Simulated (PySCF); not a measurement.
# C₄H₇F: spin-spin couplings at several levels of theory, part 2 of 4

PySCF 2.14.0. Atoms count from 0. The steps go on from the part before.

**6. Spin-spin couplings: PBE0/pcJ-1**

Job settings and geometry (Å):

```
{"job": {"kind": "j", "xc": "PBE0", "basis": "pcJ-1"}, "charge": 0, "multiplicity": 1}
C      1.871841     0.374227    -0.106455
C      0.806827    -0.393842    -0.325422
C     -0.417889    -0.401444     0.536268
C     -1.662481     0.030387    -0.213566
F     -0.242921     0.431679     1.620722
H      2.739558     0.350174    -0.770187
H      1.902914     1.048039     0.753132
H      0.776319    -1.075451    -1.183863
H     -0.566364    -1.424398     0.933992
H     -1.864686    -0.647340    -1.056110
H     -2.533140     0.021955     0.457573
H     -1.527650     1.047887    -0.609340
```

Method: PBE0/pcJ-1 indirect spin-spin coupling, non-relativistic, gas phase.

What it wrote:

```text
coarse grid: 9776 points
cycle   1  E = -256.0833142476  dE =  3.584e-01  |g| = 5.241e-01  |ddm| = 2.584e+00
cycle   2  E = -256.0567167364  dE =  2.660e-02  |g| = 6.905e-01  |ddm| = 8.414e-01
cycle   3  E = -256.1347374700  dE = -7.802e-02  |g| = 8.431e-02  |ddm| = 4.948e-01
cycle   4  E = -256.1358754396  dE = -1.138e-03  |g| = 4.055e-02  |ddm| = 8.237e-02
cycle   5  E = -256.1362415666  dE = -3.661e-04  |g| = 1.068e-02  |ddm| = 3.350e-02
cycle   6  E = -256.1362664350  dE = -2.487e-05  |g| = 2.805e-03  |ddm| = 8.609e-03
cycle   7  E = -256.1362681504  dE = -1.715e-06  |g| = 2.925e-04  |ddm| = 2.041e-03
final grid: 94040 points
cycle   8  E = -256.1732837418  dE = -1.006e-04  |g| = 7.191e-03  |ddm| = 1.967e-02
cycle   9  E = -256.1732787117  dE =  5.030e-06  |g| = 9.052e-03  |ddm| = 1.139e-02
cycle  10  E = -256.1732958969  dE = -1.719e-05  |g| = 1.257e-03  |ddm| = 6.178e-03
cycle  11  E = -256.1732961423  dE = -2.455e-07  |g| = 4.510e-04  |ddm| = 1.118e-03
cycle  12  E = -256.1732961805  dE = -3.818e-08  |g| = 1.540e-04  |ddm| = 3.663e-04
cycle  13  E = -256.1732961860  dE = -5.512e-09  |g| = 1.818e-05  |ddm| = 1.157e-04
cycle  14  E = -256.1732961861  dE = -6.139e-11  |g| = 3.993e-06  |ddm| = 1.737e-05
converged SCF energy = -256.1732961861

Indirect spin-spin couplings (Hz)
  i      j    bonds     total        FC       PSO       DSO        SD
  0 C    1 C    1     75.468    84.991    -9.683     0.160         -
  0 C    2 C    2     -2.748    -2.439    -0.285    -0.024         -
  0 C    3 C    3      3.124     3.057     0.128    -0.061         -
  0 C    4 F    3     13.748    15.830    -1.960     0.016    -0.139
  0 C    5 H    1    160.733   159.808     0.370     0.556         -
  0 C    6 H    1    160.390   159.554     0.193     0.642         -
  0 C    7 H    2     -2.989    -1.251    -1.222    -0.516         -
  0 C    8 H    3      5.192     5.286     0.305    -0.399         -
  0 C    9 H    4      0.388     0.396     0.272    -0.281         -
  0 C   10 H    4      1.449     1.464     0.357    -0.372         -
  0 C   11 H    4     -0.360    -0.354     0.047    -0.053         -
  1 C    2 C    1     47.658    49.163    -1.779     0.275         -
  1 C    3 C    2     -0.941    -0.755    -0.201     0.015         -
  1 C    4 F    2     15.732    18.734    -3.379    -0.045     0.421
  1 C    5 H    2     -1.653     0.116    -1.283    -0.485         -
  1 C    6 H    2     -4.518    -2.588    -1.509    -0.421         -
  1 C    7 H    1    152.951   151.875     0.226     0.851         -
  1 C    8 H    2     -5.102    -4.974    -0.091    -0.037         -
  1 C    9 H    3      0.945     0.976    -0.088     0.057         -
  1 C   10 H    3      8.857     8.885     0.402    -0.431         -
  1 C   11 H    3      3.169     3.133    -0.042     0.079         -
  2 C    3 C    1     39.519    40.181    -0.902     0.240         -
  2 C    4 F    1   -227.571  -271.089    21.607     0.843    21.067
  2 C    5 H    3     10.268    10.354     0.344    -0.429         -
  2 C    6 H    3      7.070     7.134    -0.045    -0.020         -
  2 C    7 H    2     11.661    11.781    -0.054    -0.066         -
  2 C    8 H    1    145.714   144.988    -0.489     1.216         -
  2 C    9 H    2      1.284     1.237     0.071    -0.023         -
  2 C   10 H    2     -6.379    -6.250    -0.077    -0.051         -
  2 C   11 H    2     -7.495    -7.400    -0.068    -0.027         -
  3 C    4 F    2     22.754    24.228    -1.937    -0.081     0.544
  3 C    5 H    4     -2.201    -2.193     0.286    -0.294         -
  3 C    6 H    4     -2.146    -2.125     0.198    -0.219         -
  3 C    7 H    3      1.622     1.615     0.043    -0.036         -
  3 C    8 H    2     -3.870    -3.760     0.038    -0.149         -
  3 C    9 H    1    122.820   120.995     1.170     0.655         -
  3 C   10 H    1    128.651   126.957     1.027     0.667         -
  3 C   11 H    1    128.666   127.005     0.969     0.691         -
  4 F    5 H    4      3.891     4.357     1.134    -1.430    -0.169
  4 F    6 H    4      1.036     1.536    -1.864     1.298     0.066
  4 F    7 H    3     20.570    22.224     0.638    -2.106    -0.186
  4 F    8 H    2     53.372    49.016     9.030    -0.996    -3.678
  4 F    9 H    3     49.839    51.116     1.039    -2.086    -0.230
  4 F   10 H    3      7.097     6.189     1.521    -0.175    -0.438
  4 F   11 H    3      8.911     8.134     1.441    -0.267    -0.397
  5 H    6 H    2      0.277     0.053     3.603    -3.380         -
  5 H    7 H    3     11.987    12.441     0.186    -0.639         -
  5 H    8 H    4     -3.404    -3.283     1.513    -1.634         -
  5 H   10 H    5      0.198     0.292     1.305    -1.399         -
  6 H    7 H    3     18.078    18.615     2.622    -3.159         -
  6 H    8 H    4     -3.522    -3.344     1.238    -1.416         -
  6 H   10 H    5     -0.408    -0.291     1.037    -1.154         -
  7 H    8 H    3      2.923     2.927     0.362    -0.366         -
  7 H    9 H    4      0.440     0.405    -0.964     0.998         -
  7 H   11 H    4     -0.252    -0.188     0.528    -0.592         -
  8 H    9 H    3      1.892     1.946     0.293    -0.346         -
  8 H   10 H    3      5.183     5.266     0.251    -0.334         -
  8 H   11 H    3     13.812    13.937     2.720    -2.845         -
  9 H   10 H    2    -15.204   -15.316     2.640    -2.528         -
  9 H   11 H    2    -15.295   -15.401     2.554    -2.448         -
 10 H   11 H    2    -13.024   -13.122     2.553    -2.455         -
```

It took 25 s on 1 thread of Arm Neoverse V2, shared host; peak memory 0.83 GiB.

Key values: J(C2,F4) -227.6 Hz, J(C0,H5) 160.7 Hz, J(C0,H6) 160.4 Hz (means over like pairs).

**7. Spin-spin couplings: B97-2/pcJ-1**

Same as in step 6 but for these lines:

```diff
@@ -1,2 +1,2 @@
-{"job": {"kind": "j", "xc": "PBE0", "basis": "pcJ-1"}, "charge": 0, "multiplicity": 1}
+{"job": {"kind": "j", "xc": "B97-2", "basis": "pcJ-1"}, "charge": 0, "multiplicity": 1}
 C      1.871841     0.374227    -0.106455
```

Level: B97-2/pcJ-1 indirect spin-spin coupling, non-relativistic, gas phase.

What it wrote:

```text
coarse grid: 9776 points
cycle   1  E = -256.2927958154  dE =  3.398e-01  |g| = 5.546e-01  |ddm| = 2.592e+00
cycle   2  E = -256.2549312867  dE =  3.786e-02  |g| = 7.629e-01  |ddm| = 9.211e-01
cycle   3  E = -256.3489531006  dE = -9.402e-02  |g| = 9.110e-02  |ddm| = 5.581e-01
cycle   4  E = -256.3503952412  dE = -1.442e-03  |g| = 4.131e-02  |ddm| = 9.002e-02
cycle   5  E = -256.3507714837  dE = -3.762e-04  |g| = 1.268e-02  |ddm| = 3.524e-02
cycle   6  E = -256.3508077797  dE = -3.630e-05  |g| = 2.673e-03  |ddm| = 1.000e-02
cycle   7  E = -256.3508093675  dE = -1.588e-06  |g| = 3.059e-04  |ddm| = 2.059e-03
final grid: 94040 points
cycle   8  E = -256.3792467580  dE = -1.250e-04  |g| = 8.133e-03  |ddm| = 2.049e-02
cycle   9  E = -256.3792394756  dE =  7.282e-06  |g| = 1.051e-02  |ddm| = 1.046e-02
cycle  10  E = -256.3792540284  dE = -1.455e-05  |g| = 9.305e-04  |ddm| = 7.025e-03
cycle  11  E = -256.3792541061  dE = -7.769e-08  |g| = 5.811e-04  |ddm| = 1.011e-03
cycle  12  E = -256.3792541908  dE = -8.469e-08  |g| = 1.052e-04  |ddm| = 4.721e-04
cycle  13  E = -256.3792541933  dE = -2.515e-09  |g| = 2.411e-05  |ddm| = 7.930e-05
cycle  14  E = -256.3792541934  dE = -1.365e-10  |g| = 4.528e-06  |ddm| = 2.241e-05
converged SCF energy = -256.3792541934

Indirect spin-spin couplings (Hz)
  i      j    bonds     total        FC       PSO       DSO        SD
  0 C    1 C    1     74.670    83.962    -9.452     0.160         -
  0 C    2 C    2     -2.347    -2.052    -0.271    -0.024         -
  0 C    3 C    3      3.381     3.316     0.127    -0.061         -
  0 C    4 F    3     14.450    16.433    -1.872     0.016    -0.127
  0 C    5 H    1    154.541   153.599     0.388     0.555         -
  0 C    6 H    1    154.480   153.633     0.207     0.641         -
  0 C    7 H    2     -1.954    -0.238    -1.199    -0.517         -
  0 C    8 H    3      5.363     5.455     0.307    -0.399         -
  0 C    9 H    4      0.403     0.411     0.273    -0.281         -
  0 C   10 H    4      1.487     1.502     0.357    -0.372         -
  0 C   11 H    4     -0.291    -0.284     0.046    -0.053         -
  1 C    2 C    1     46.679    48.157    -1.753     0.275         -
  1 C    3 C    2     -0.595    -0.415    -0.194     0.015         -
  1 C    4 F    2     13.113    16.014    -3.303    -0.045     0.447
  1 C    5 H    2     -0.700     1.044    -1.259    -0.486         -
  1 C    6 H    2     -3.340    -1.438    -1.480    -0.422         -
  1 C    7 H    1    146.326   145.235     0.240     0.850         -
  1 C    8 H    2     -4.453    -4.327    -0.088    -0.038         -
  1 C    9 H    3      0.944     0.973    -0.087     0.057         -
  1 C   10 H    3      8.480     8.509     0.402    -0.431         -
  1 C   11 H    3      3.015     2.979    -0.042     0.079         -
  2 C    3 C    1     38.549    39.219    -0.909     0.239         -
  2 C    4 F    1   -221.291  -262.141    20.359     0.843    19.648
  2 C    5 H    3      9.524     9.609     0.344    -0.429         -
  2 C    6 H    3      6.412     6.475    -0.044    -0.020         -
  2 C    7 H    2     11.806    11.924    -0.052    -0.066         -
  2 C    8 H    1    138.437   137.730    -0.507     1.214         -
  2 C    9 H    2      1.933     1.891     0.066    -0.024         -
  2 C   10 H    2     -5.647    -5.517    -0.078    -0.052         -
  2 C   11 H    2     -6.459    -6.363    -0.069    -0.028         -
  3 C    4 F    2     20.909    22.312    -1.935    -0.081     0.612
  3 C    5 H    4     -1.824    -1.817     0.287    -0.294         -
  3 C    6 H    4     -1.785    -1.764     0.198    -0.219         -
  3 C    7 H    3      1.337     1.331     0.043    -0.036         -
  3 C    8 H    2     -2.805    -2.695     0.039    -0.149         -
  3 C    9 H    1    117.400   115.612     1.135     0.653         -
  3 C   10 H    1    122.894   121.233     0.995     0.665         -
  3 C   11 H    1    122.989   121.362     0.938     0.689         -
  4 F    5 H    4      4.138     4.567     1.135    -1.431    -0.133
  4 F    6 H    4      1.967     2.511    -1.870     1.299     0.028
  4 F    7 H    3     19.875    21.430     0.655    -2.107    -0.103
  4 F    8 H    2     48.033    43.431     8.934    -0.998    -3.334
  4 F    9 H    3     47.932    49.156     1.045    -2.087    -0.181
  4 F   10 H    3      7.194     6.323     1.476    -0.175    -0.430
  4 F   11 H    3      8.860     8.094     1.411    -0.267    -0.378
  5 H    6 H    2      1.173     0.946     3.613    -3.385         -
  5 H    7 H    3     10.659    11.111     0.188    -0.640         -
  5 H    8 H    4     -2.743    -2.624     1.516    -1.635         -
  5 H   10 H    5      0.209     0.302     1.307    -1.400         -
  6 H    7 H    3     16.170    16.702     2.629    -3.162         -
  6 H    8 H    4     -2.839    -2.662     1.239    -1.416         -
  6 H   10 H    5     -0.340    -0.224     1.038    -1.154         -
  7 H    8 H    3      2.414     2.419     0.362    -0.367         -
  7 H    9 H    4      0.630     0.595    -0.964     0.999         -
  7 H   11 H    4     -0.180    -0.117     0.529    -0.592         -
  8 H    9 H    3      1.799     1.851     0.294    -0.347         -
  8 H   10 H    3      4.887     4.969     0.253    -0.335         -
  8 H   11 H    3     12.778    12.902     2.723    -2.847         -
  9 H   10 H    2    -13.100   -13.214     2.646    -2.532         -
  9 H   11 H    2    -13.139   -13.247     2.561    -2.453         -
 10 H   11 H    2    -11.125   -11.224     2.560    -2.461         -
```

Wall time 24 s (1 thread of Arm Neoverse V2, shared host); peak memory 0.84 GiB.

In short: J(C2,F4) -221.3 Hz, J(C0,H5) 154.5 Hz, J(C0,H6) 154.5 Hz (means over like pairs).

**8. Indirect couplings: CAM-B3LYP/pcJ-1**

Same as in step 7 but for these lines:

```diff
@@ -1,2 +1,2 @@
-{"job": {"kind": "j", "xc": "B97-2", "basis": "pcJ-1"}, "charge": 0, "multiplicity": 1}
+{"job": {"kind": "j", "xc": "CAM-B3LYP", "basis": "pcJ-1"}, "charge": 0, "multiplicity": 1}
 C      1.871841     0.374227    -0.106455
```

Level: CAM-B3LYP/pcJ-1 indirect spin-spin coupling, non-relativistic, gas phase.

What it wrote:

```text
coarse grid: 9776 points
cycle   1  E = -256.2505785669  dE =  4.550e-01  |g| = 5.449e-01  |ddm| = 2.579e+00
cycle   2  E = -256.2413738623  dE =  9.205e-03  |g| = 6.588e-01  |ddm| = 7.482e-01
cycle   3  E = -256.3043164077  dE = -6.294e-02  |g| = 5.880e-02  |ddm| = 4.054e-01
cycle   4  E = -256.3048412913  dE = -5.249e-04  |g| = 2.815e-02  |ddm| = 5.008e-02
cycle   5  E = -256.3050138518  dE = -1.726e-04  |g| = 5.128e-03  |ddm| = 2.237e-02
cycle   6  E = -256.3050189571  dE = -5.105e-06  |g| = 2.480e-03  |ddm| = 4.685e-03
final grid: 94040 points
cycle   7  E = -256.3505382847  dE = -1.026e-04  |g| = 4.637e-03  |ddm| = 1.117e-02
cycle   8  E = -256.3505363090  dE =  1.976e-06  |g| = 5.463e-03  |ddm| = 6.297e-03
cycle   9  E = -256.3505424392  dE = -6.130e-06  |g| = 5.427e-04  |ddm| = 3.507e-03
cycle  10  E = -256.3505424812  dE = -4.206e-08  |g| = 2.441e-04  |ddm| = 4.789e-04
cycle  11  E = -256.3505424934  dE = -1.213e-08  |g| = 1.717e-05  |ddm| = 1.591e-04
cycle  12  E = -256.3505424934  dE = -5.559e-11  |g| = 1.263e-05  |ddm| = 3.028e-05
converged SCF energy = -256.3505424934

Indirect spin-spin couplings (Hz)
  i      j    bonds     total        FC       PSO       DSO        SD
  0 C    1 C    1     76.717    86.828   -10.268     0.157         -
  0 C    2 C    2     -2.089    -1.780    -0.285    -0.024         -
  0 C    3 C    3      2.909     2.842     0.129    -0.062         -
  0 C    4 F    3     15.689    17.760    -1.935     0.016    -0.153
  0 C    5 H    1    166.978   166.063     0.368     0.547         -
  0 C    6 H    1    166.968   166.150     0.184     0.633         -
  0 C    7 H    2     -1.744     0.031    -1.257    -0.518         -
  0 C    8 H    3      4.910     5.004     0.305    -0.399         -
  0 C    9 H    4      0.437     0.445     0.273    -0.281         -
  0 C   10 H    4      1.387     1.405     0.354    -0.372         -
  0 C   11 H    4     -0.318    -0.312     0.047    -0.053         -
  1 C    2 C    1     49.168    50.613    -1.719     0.274         -
  1 C    3 C    2     -0.472    -0.289    -0.198     0.015         -
  1 C    4 F    2     16.034    18.739    -3.171    -0.045     0.511
  1 C    5 H    2     -0.421     1.390    -1.323    -0.487         -
  1 C    6 H    2     -3.434    -1.452    -1.559    -0.423         -
  1 C    7 H    1    159.016   157.939     0.234     0.843         -
  1 C    8 H    2     -4.604    -4.476    -0.090    -0.038         -
  1 C    9 H    3      1.084     1.110    -0.084     0.058         -
  1 C   10 H    3      9.205     9.232     0.404    -0.431         -
  1 C   11 H    3      3.308     3.270    -0.041     0.079         -
  2 C    3 C    1     41.016    41.637    -0.858     0.238         -
  2 C    4 F    1   -217.909  -264.508    23.866     0.843    21.889
  2 C    5 H    3     10.104    10.185     0.348    -0.430         -
  2 C    6 H    3      7.048     7.107    -0.040    -0.019         -
  2 C    7 H    2     12.793    12.897    -0.037    -0.067         -
  2 C    8 H    1    151.064   150.322    -0.461     1.204         -
  2 C    9 H    2      2.170     2.117     0.078    -0.025         -
  2 C   10 H    2     -5.833    -5.704    -0.077    -0.053         -
  2 C   11 H    2     -6.877    -6.781    -0.067    -0.029         -
  3 C    4 F    2     23.388    24.899    -2.010    -0.081     0.580
  3 C    5 H    4     -2.080    -2.072     0.286    -0.294         -
  3 C    6 H    4     -2.038    -2.016     0.197    -0.219         -
  3 C    7 H    3      1.687     1.677     0.045    -0.036         -
  3 C    8 H    2     -3.490    -3.376     0.035    -0.150         -
  3 C    9 H    1    127.857   126.007     1.204     0.646         -
  3 C   10 H    1    133.875   132.159     1.057     0.658         -
  3 C   11 H    1    133.944   132.259     1.002     0.683         -
  4 F    5 H    4      4.350     4.756     1.171    -1.431    -0.146
  4 F    6 H    4      1.863     2.366    -1.825     1.298     0.025
  4 F    7 H    3     20.706    22.265     0.710    -2.107    -0.161
  4 F    8 H    2     54.650    50.441     8.804    -1.000    -3.595
  4 F    9 H    3     51.255    52.510     1.046    -2.088    -0.214
  4 F   10 H    3      7.832     6.934     1.497    -0.174    -0.425
  4 F   11 H    3      9.607     8.868     1.381    -0.266    -0.376
  5 H    6 H    2      1.613     1.405     3.597    -3.389         -
  5 H    7 H    3     12.516    12.968     0.188    -0.639         -
  5 H    8 H    4     -3.246    -3.124     1.513    -1.635         -
  5 H   10 H    5      0.184     0.279     1.304    -1.400         -
  6 H    7 H    3     18.279    18.819     2.623    -3.163         -
  6 H    8 H    4     -3.386    -3.207     1.237    -1.416         -
  6 H   10 H    5     -0.374    -0.255     1.035    -1.154         -
  7 H    8 H    3      3.038     3.040     0.364    -0.366         -
  7 H    9 H    4      0.570     0.533    -0.962     0.999         -
  7 H   11 H    4     -0.246    -0.183     0.528    -0.592         -
  8 H    9 H    3      2.062     2.115     0.293    -0.346         -
  8 H   10 H    3      5.390     5.473     0.252    -0.334         -
  8 H   11 H    3     14.569    14.696     2.722    -2.849         -
  9 H   10 H    2    -14.888   -14.990     2.637    -2.535         -
  9 H   11 H    2    -14.977   -15.074     2.552    -2.455         -
 10 H   11 H    2    -12.729   -12.817     2.551    -2.463         -
```

Run time: 34 s. Hardware: 1 thread of Arm Neoverse V2, shared host; peak memory 0.89 GiB.

Key values: J(C2,F4) -217.9 Hz, J(C0,H5) 167.0 Hz, J(C0,H6) 167.0 Hz (means over like pairs).

(Part 2 of 4 ends here.)
